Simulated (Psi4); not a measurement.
# HF/def2-QZVPP (density fitting, sweep point 6) run of BH3O (SMILES BO)

Aim: the vertical ionisation energy of BH3O at HF/def2-QZVPP (density fitting, sweep point 6), from 2 runs. The job is set up through a Python script.

The calculation is run with Psi4 1.11.

### 1 The system as given

The species is BH3O (5 atoms), meant as a singlet with charge 0. As SMILES, `BO`. Geometry: relaxed at PBE0-D4/def2-TZVP.

Bond lengths: B1–O2 1.348 Å, B1–H3 1.196 Å, B1–H4 1.202 Å, O2–H5 0.961 Å. Angles: B1–O2–H5 113.5°, O2–B1–H3 116.8°, O2–B1–H4 120.7°, H3–B1–H4 122.5°.

### 2 The energy at HF/def2-QZVPP (density fitting, sweep point 6)

calc.py reads:

```python
import psi4

psi4.set_memory('1600 MB')
psi4.set_num_threads(1)
psi4.set_output_file('bh3o.out', False)

mol = psi4.geometry("""
0 1
B     -0.226600    -0.352800     0.074700
O      0.413500     0.801800     0.345900
H     -0.820300    -0.865500     0.977800
H     -0.190600    -0.828900    -1.028100
H      0.874000     1.171800    -0.411700
symmetry c1
""")

options = {'basis': 'def2-QZVPP', 'puream': True, 'scf_type': 'df'}
psi4.set_options(options)

e_tot, wfn = psi4.energy("scf", return_wfn=True)
print(f'total energy {e_tot:.8f} hartree = {e_tot * 27.211386:.5f} eV')
```

On the command line:

```sh
$ python calc.py
```

bh3o.out:

```text
Psi4 1.11 release

   => Loading Basis Set <=

    Name: DEF2-QZVPP
    Role: ORBITAL
    Keyword: BASIS

         ---------------------------------------------------------
                                   SCF
                              RHF Reference
                        1 Threads,   1525 MiB Core
         ---------------------------------------------------------

  ==> Geometry <==

    Molecular point group: c1
    Full point group: C1

    Geometry (in Angstrom), charge = 0, multiplicity = 1:

       Center              X                  Y                   Z               Mass
    ------------   -----------------  -----------------  -----------------  -----------------
         B           -0.359184846875    -0.633006330448    -0.121432966498    11.009305360000
         O            0.280915153125     0.521593669552     0.149767033502    15.994914619570
         H           -0.952884846875    -1.145706330448     0.781667033502     1.007825032230
         H           -0.323184846875    -1.109106330448    -1.224232966498     1.007825032230
         H            0.741415153125     0.891593669552    -0.607832966498     1.007825032230

  Running in c1 symmetry.

  Rotational constants: A =      5.75292  B =      1.02334  C =      0.86880 [cm^-1]
  Rotational constants: A = 172468.14019  B =  30678.93992  C =  26045.85665 [MHz]
  Nuclear repulsion =   30.404687954616726

  Charge       = 0
  Multiplicity = 1
  Electrons    = 16
  Nalpha       = 8
  Nbeta        = 8

  ==> Algorithm <==

  SCF Algorithm Type is DF.
  DIIS enabled.
  MOM disabled.
  Fractional occupation disabled.
  Guess Type is SAD.
  Energy threshold   = 1.00e-06
  Density threshold  = 1.00e-06
  Integral threshold = 1.00e-12

  ==> Primary Basis <==

  Basis Set: DEF2-QZVPP
    Blend: DEF2-QZVPP
    Number of shells: 64
    Number of basis functions: 204
    Number of Cartesian functions: 249
    Spherical Harmonics?: true
    Max angular momentum: 4

   => Loading Basis Set <=

    Name: (DEF2-QZVPP AUX)
    Role: JKFIT
    Keyword: DF_BASIS_SCF

  ==> Integral Setup <==

  DFHelper Memory: AOs need 0.073 GiB; user supplied 1.118 GiB.
  SCF_SUBTYPE=INCORE selected. In-core MEM_DF algorithm will be used.
  Using in-core AOs.

  ==> MemDFJK: Density-Fitted J/K Matrices <==

    J tasked:                   Yes
    K tasked:                   Yes
    wK tasked:                   No
    Memory [MiB]:              1144
    Algorithm:                 Core
    Schwarz Cutoff:           1E-12
    Mask sparsity (%):       0.4758
    Fitting Condition:        1E-10

   => Auxiliary Basis Set <=

  Basis Set: (DEF2-QZVPP AUX)
    Blend: DEF2-UNIVERSAL-JKFIT
    Number of shells: 68
    Number of basis functions: 206
    Number of Cartesian functions: 242
    Spherical Harmonics?: true
    Max angular momentum: 4

  Minimum eigenvalue in the overlap matrix is 1.4038369044E-04.
  Reciprocal condition number of the overlap matrix is 1.8234604677E-05.
    Using symmetric orthogonalization.

  ==> Pre-Iterations <==

  SCF Guess: Superposition of Atomic Densities via on-the-fly atomic UHF (no occupation information).

   -------------------------
    Irrep   Nso     Nmo
   -------------------------
     A        204     204
   -------------------------
    Total     204     204
   -------------------------

  ==> Iterations <==

                           Total Energy        Delta E     RMS |[F,P]|

   @DF-RHF iter SAD:  -100.46941837957085   -1.00469e+02   0.00000e+00
   @DF-RHF iter   1:  -101.30879212216254   -8.39374e-01   2.06601e-03 ADIIS/DIIS
   @DF-RHF iter   2:  -101.35334380595559   -4.45517e-02   1.36214e-03 ADIIS/DIIS
   @DF-RHF iter   3:  -101.37758704657168   -2.42432e-02   1.29986e-04 ADIIS/DIIS
   @DF-RHF iter   4:  -101.37809912089696   -5.12074e-04   3.06337e-05 DIIS
   @DF-RHF iter   5:  -101.37813335996459   -3.42391e-05   7.80958e-06 DIIS
   @DF-RHF iter   6:  -101.37813685895668   -3.49899e-06   1.99449e-06 DIIS
   @DF-RHF iter   7:  -101.37813711753169   -2.58575e-07   5.10614e-07 DIIS
  Energy and wave function converged.

  ==> Post-Iterations <==

    Orbital Energies [Eh]
    ---------------------

    Doubly Occupied:

       1A    -20.581725     2A     -7.621888     3A     -1.377394
       4A     -0.771952     5A     -0.651455     6A     -0.577957
       7A     -0.546091     8A     -0.464109

    Virtual:

       9A      0.084157    10A      0.094863    11A      0.119627
      12A      0.139500    13A      0.193789    14A      0.204552
      15A      0.224563    16A      0.254632    17A      0.360798
      18A      0.376477    19A      0.400332    20A      0.430639
      21A      0.436063    22A      0.481458    23A      0.486300
      24A      0.501315    25A      0.523954    26A      0.543874
      27A      0.553820    28A      0.642984    29A      0.658281
      30A      0.679317    31A      0.703425    32A      0.783067
      33A      0.844745    34A      0.865861    35A      0.942231
      36A      0.997605    37A      1.058641    38A      1.114614
      39A      1.119622    40A      1.126011    41A      1.162706
      42A      1.235387    43A      1.241059    44A      1.282679
      45A      1.308967    46A      1.319041    47A      1.348842
      48A      1.388485    49A      1.405537    50A      1.431718
      51A      1.457970    52A      1.517543    53A      1.525028
      54A      1.553772    55A      1.595333    56A      1.616222
      57A      1.703806    58A      1.736974    59A      1.807928
      60A      1.866517    61A      1.978815    62A      2.199903
      63A      2.247420    64A      2.253775    65A      2.283758
      66A      2.350695    67A      2.358506    68A      2.445179
      69A      2.470551    70A      2.478962    71A      2.551004
      72A      2.606782    73A      2.630119    74A      2.703361
      75A      2.729827    76A      2.764371    77A      2.789632
      78A      2.814538    79A      2.896725    80A      2.951407
      81A      2.959400    82A      3.070091    83A      3.118586
      84A      3.173416    85A      3.210878    86A      3.263139
      87A      3.270818    88A      3.362108    89A      3.403791
      90A      3.455927    91A      3.484697    92A      3.554505
      93A      3.583416    94A      3.602925    95A      3.678162
      96A      3.782713    97A      3.804275    98A      3.824592
      99A      3.845908   100A      3.916028   101A      3.978831
     102A      4.002655   103A      4.015892   104A      4.134427
     105A      4.244207   106A      4.389592   107A      4.396640
     108A      4.477410   109A      4.528902   110A      4.620567
     111A      4.663374   112A      4.686629   113A      4.754454
     114A      4.772542   115A      4.807395   116A      4.814777
     117A      5.006243   118A      5.041845   119A      5.083166
     120A      5.098730   121A      5.158138   122A      5.379965
     123A      5.418391   124A      5.498559   125A      5.659089
     126A      5.842566   127A      5.996945   128A      6.067128
     129A      6.130026   130A      6.216999   131A      6.259053
     132A      6.357040   133A      6.445307   134A      6.526231
     135A      6.560915   136A      6.882790   137A      6.981123
     138A      7.044052   139A      7.131213   140A      7.237101
     141A      7.282237   142A      7.389117   143A      7.437110
     144A      7.512252   145A      7.569555   146A      7.577672
     147A      7.590029   148A      7.674214   149A      7.708587
     150A      7.777893   151A      7.849554   152A      7.870739
     153A      8.100137   154A      8.143309   155A      8.143540
     156A      8.219758   157A      8.404143   158A      8.477884
     159A      8.532009   160A      8.604324   161A      8.689776
     162A      8.783029   163A      8.798675   164A      8.851721
     165A      8.936865   166A      9.039765   167A      9.070448
     168A      9.110022   169A      9.180605   170A      9.211404
     171A      9.228393   172A      9.359236   173A      9.475746
     174A      9.664354   175A      9.776455   176A      9.839037
     177A      9.931093   178A      9.964667   179A     10.011879
     180A     10.114417   181A     10.747417   182A     10.820178
     183A     10.933805   184A     11.245741   185A     11.430029
     186A     11.917758   187A     11.961207   188A     12.065715
     189A     12.320574   190A     12.361713   191A     12.383435
     192A     12.489410   193A     12.897390   194A     13.038429
     195A     13.237965   196A     13.495660   197A     14.442795
     198A     14.658690   199A     14.978617   200A     17.268070
     201A     20.667077   202A     49.670418   203A    104.663492
     204A    256.846460

    Final Occupation by Irrep:
              A
    DOCC [     8 ]
    NA   [     8 ]
    NB   [     8 ]

  @DF-RHF Final Energy:  -101.37813711753169

   => Energetics <=

    Nuclear Repulsion Energy =             30.4046879546167261
    One-Electron Energy =                -198.3805248805643942
    Two-Electron Energy =                  66.5976998084159817
    Total Energy =                       -101.3781371175316934

Computation Completed

Properties will be evaluated at   0.000000,   0.000000,   0.000000 [a0]

Properties computed using the SCF density matrix

 Multipole Moments:

 ------------------------------------------------------------------------------------
     Multipole            Electronic (a.u.)      Nuclear  (a.u.)        Total (a.u.)
 ------------------------------------------------------------------------------------

 L = 1.  Multiply by 2.5417464519 to convert [e a0] to [Debye]
 Dipole X            :          0.3905382           -0.1573340            0.2332042
 Dipole Y            :          0.7745563           -0.6718001            0.1027562
 Dipole Z            :          0.3092064           -0.8681921           -0.5589857
 Magnitude           :                                                    0.6143354

 ------------------------------------------------------------------------------------

	total time  =          2 seconds =       0.03 minutes
```

On the terminal:

```text
total energy -101.37813712 hartree = -2758.63962 eV
```

Run time: 2.9 s. Hardware: 1 thread of Intel Xeon Platinum 8259CL at 2.50GHz (Skylake/Cascade Lake), shared host; peak memory 0.28 GiB.

(Part 1 of 2 ends here.)
